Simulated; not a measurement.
Molecule: CN (charge 0, doublet). 
Coordinates optimised at B3LYP-D3(BJ)/def2-TZVP:
```xyz
2

C      0.0000     0.0000    -0.6258
N      0.0000     0.0000     0.5364
```
Charge 0, spin multiplicity 2.

Basis-set convergence of Hartree-Fock and CCSD(T) correlation energies (hartree) with the program. Cores are frozen in the correlated levels unless marked. Open shells are spin-unrestricted. Spin-orbit coupling is left out. Non-relativistic.

The UHF reference is spin-contaminated (<S^2> 0.37 over the pure value in the largest basis). The T1 diagnostic of CCSD in the largest basis is 0.086, which is high, so the coupled-cluster rows are less sure than usual.

```tsv
basis	functions	E(HF)	E(corr, CCSD(T))
aug-cc-pVDZ	46	-92.21713	-0.28425
aug-cc-pVTZ	92	-92.23620	-0.33443
aug-cc-pVQZ	160	-92.24184	-0.34990
```

Extrapolating the two largest sets (X = 3 and 4) as X^-3: E(corr) = (64·(-0.34990) - 27·(-0.33443))/37 = -0.3612 Eh, an estimate of the basis-set limit. The largest set recovers 96.9 % of it, the smallest 78.7 %.
